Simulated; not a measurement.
# B3LYP/6-31G(d) (Cartesian functions) run of C6H14 (2-methylpentane)

Aim: the energy change on altering one bond length of C6H14 (2-methylpentane) at B3LYP/6-31G* (Cartesian functions), from 2 runs. 

The results are computed with an electronic-structure code.

21 further runs of the same task are left out: 1 that didn't finish, 20 set aside as unsound or not needed. Runs told in other sessions of the task aren't counted.

### 1 Starting point

The species is C6H14 (20 atoms), meant as a singlet with charge 0. SMILES: `CCCC(C)C`. The coordinates come from a PBE0-D4/def2-TZVP relaxation. This is a higher conformer, about 9 kJ/mol above the lowest found by a separate search.

Some bond lengths: C1–C2 1.521 Å, C2–C3 1.531 Å, C3–C4 1.528 Å, C4–C5 1.522 Å, C4–C6 1.522 Å, C1–H7 1.092 Å, C1–H8 1.094 Å, C1–H9 1.093 Å, C2–H10 1.094 Å, C2–H11 1.096 Å, C3–H12 1.095 Å, C3–H13 1.098 Å, C4–H14 1.099 Å, C5–H15 1.095 Å, C5–H16 1.093 Å, C5–H17 1.093 Å. Some angles: C1–C2–C3 114.4°, C2–C3–C4 115.7°, C3–C4–C5 110.2°, C3–C4–C6 113.3°, C5–C4–C6 110.5°, C1–C2–H10 108.2°, C1–C2–H11 109.8°, C3–C2–H10 109.2°, C3–C2–H11 109.3°, C2–C1–H7 112.1°.

### 2 A single-point energy at B3LYP/6-31G(d) (Cartesian functions)

Contents of run.yaml:

```yaml
crystal:
  periodic: [false, false, false]
  atoms:
    - {symbol: C, position_ang: [-1.696800, -1.456100, -0.954730]}
    - {symbol: C, position_ang: [-0.689570, -1.552730, 0.181460]}
    - {symbol: C, position_ang: [0.588700, -0.737660, -0.033840]}
    - {symbol: C, position_ang: [0.610940, 0.644610, 0.617280]}
    - {symbol: C, position_ang: [1.958380, 1.313080, 0.386900]}
    - {symbol: C, position_ang: [-0.519230, 1.548750, 0.147190]}
    - {symbol: H, position_ang: [-2.015510, -0.427570, -1.134520]}
    - {symbol: H, position_ang: [-1.262970, -1.830190, -1.886390]}
    - {symbol: H, position_ang: [-2.590600, -2.049150, -0.745200]}
    - {symbol: H, position_ang: [-0.425290, -2.606150, 0.315750]}
    - {symbol: H, position_ang: [-1.160220, -1.245450, 1.122930]}
    - {symbol: H, position_ang: [1.445260, -1.296880, 0.357230]}
    - {symbol: H, position_ang: [0.772870, -0.626050, -1.110770]}
    - {symbol: H, position_ang: [0.489040, 0.494250, 1.698970]}
    - {symbol: H, position_ang: [2.123510, 1.491130, -0.680710]}
    - {symbol: H, position_ang: [2.780530, 0.690820, 0.750200]}
    - {symbol: H, position_ang: [2.016280, 2.278690, 0.895900]}
    - {symbol: H, position_ang: [-1.500980, 1.136140, 0.388040]}
    - {symbol: H, position_ang: [-0.473450, 1.698730, -0.936440]}
    - {symbol: H, position_ang: [-0.450880, 2.531730, 0.620750]}
basis:
  gaussian:
    orbitals: "6-31G*"
hamiltonian:
  xc: {name: B3LYP}
accuracy: high
output: {orbitals: {seedname: orbitals}}
```

Run with:

```
$ dft run run.yaml --threads 1 --pin off --max-ram 3480MiB --events-out events.jsonl --progress --plain --runs-dir runs
```

Standard output:

```text
Warning: RAYON_NUM_THREADS=1 ignored (pool sized by the plan → 1); use --threads N
Functional definition: B3LYP
  name "B3LYP"
  parameter a0 = 0.2
  parameter ax = 0.72
  parameter ac = 0.81
  exchange = (1 - a0 - ax)*slater_x + ax*b88_x + a0*exact_x
  correlation = (1 - ac)*vwn_rpa_c + ac*lyp_c
3028 factors; integrals over basis functions are off by at most 3.8e-9 eV
mean field evaluation 1: about -6439.4279 eV, gradient 6.9e1 eV
mean field evaluation 2: about -6434.3202 eV, gradient 8.1e1 eV
mean field evaluation 4: about -6450.9752 eV, gradient 2.5e0 eV
mean field evaluation 8: about -6451.2727 eV, gradient 1.4e-1 eV
mean field evaluation 16: about -6451.2728 eV, gradient 4.2e-5 eV
mean field -6451.27280827 eV, -237.0799028740 hartree, gradient 1.3e-8 eV, S^2 0.000000; 0 other end points of the search recorded, 0 dependent functions left out
reference -6451.27285160 eV, -237.0799044666 hartree; 25, 25 occupied and 93, 93 virtual orbitals, 3028 factors
Total energy: -6451.27285160 eV, -237.0799044666 hartree
```

Run time: 17 s. Hardware: 1 thread of Arm Neoverse V2, shared host; peak memory 0.54 GiB.

### 3 The distorted shape at the same level

Contents of in.yaml:

```yaml
crystal:
  periodic: [false, false, false]
  atoms:
    - {symbol: C, position_ang: [-1.761861, -1.399999, -0.815011]}
    - {symbol: C, position_ang: [-0.754631, -1.496629, 0.321179]}
    - {symbol: C, position_ang: [0.523639, -0.681559, 0.105879]}
    - {symbol: C, position_ang: [0.545879, 0.700711, 0.756999]}
    - {symbol: C, position_ang: [1.893319, 1.369181, 0.526619]}
    - {symbol: C, position_ang: [-0.584291, 1.604851, 0.286909]}
    - {symbol: H, position_ang: [-2.080571, -0.371469, -0.994801]}
    - {symbol: H, position_ang: [-1.262970, -1.830190, -1.886390]}
    - {symbol: H, position_ang: [-2.655661, -1.993049, -0.605481]}
    - {symbol: H, position_ang: [-0.490351, -2.550049, 0.455469]}
    - {symbol: H, position_ang: [-1.225281, -1.189349, 1.262649]}
    - {symbol: H, position_ang: [1.380199, -1.240779, 0.496949]}
    - {symbol: H, position_ang: [0.707809, -0.569949, -0.971051]}
    - {symbol: H, position_ang: [0.423979, 0.550351, 1.838689]}
    - {symbol: H, position_ang: [2.058449, 1.547231, -0.540991]}
    - {symbol: H, position_ang: [2.715469, 0.746921, 0.889919]}
    - {symbol: H, position_ang: [1.951219, 2.334791, 1.035619]}
    - {symbol: H, position_ang: [-1.566041, 1.192241, 0.527759]}
    - {symbol: H, position_ang: [-0.538511, 1.754831, -0.796721]}
    - {symbol: H, position_ang: [-0.515941, 2.587831, 0.760469]}
basis:
  gaussian:
    orbitals: "6-31G*"
hamiltonian:
  xc: {name: B3LYP}
accuracy: high
output:
  orbitals: {seedname: orbitals}
```

Run with:

```
$ dft run in.yaml --threads 1 --pin off --max-ram 3480MiB --events-out events.jsonl --progress --plain --runs-dir runs
```

Standard output, shortened:

```text
Warning: RAYON_NUM_THREADS=1 ignored (pool sized by the plan → 1); use --threads N
[... 7 set-up lines as earlier in the session ...]
3029 factors; integrals over basis functions are off by at most 3.9e-9 eV
mean field evaluation 1: about -6439.2396 eV, gradient 6.8e1 eV
mean field evaluation 2: about -6433.6515 eV, gradient 8.2e1 eV
mean field evaluation 4: about -6450.6696 eV, gradient 2.4e0 eV
mean field evaluation 8: about -6450.9621 eV, gradient 1.4e-1 eV
mean field evaluation 16: about -6450.9622 eV, gradient 3.9e-5 eV
mean field -6450.96215246 eV, -237.0684864838 hartree, gradient 4.2e-8 eV, S^2 0.000000; 0 other end points of the search recorded, 0 dependent functions left out
reference -6450.96219630 eV, -237.0684880949 hartree; 25, 25 occupied and 93, 93 virtual orbitals, 3029 factors
Total energy: -6450.96219630 eV, -237.0684880949 hartree
```

Wall time 19 s (1 thread of Arm Neoverse V2, shared host); peak memory 0.54 GiB.

### 4 Summary of results

At B3LYP/6-31G* (Cartesian functions):

| quantity | value |
| --- | --- |
| first shape: total energy | -237.07990 Eh |
| first shape: HOMO energy | -8.19 eV |
| first shape: LUMO energy | 2.35 eV |
| first shape: HOMO–LUMO gap | 10.54 eV |
| distorted shape: total energy | -237.06849 Eh |
| distorted shape: HOMO energy | -8.20 eV |
| distorted shape: LUMO energy | 2.29 eV |
| distorted shape: HOMO–LUMO gap | 10.49 eV |
| energy change with the C1–H8 bond stretched from 1.094 to 1.258 Å | 0.311 eV |

In words: With the C1–H8 bond stretched from 1.094 to 1.258 Å the energy rises by 0.31 eV (30.0 kJ/mol). The first shape isn't relaxed at this level, so the change isn't measured from a minimum.
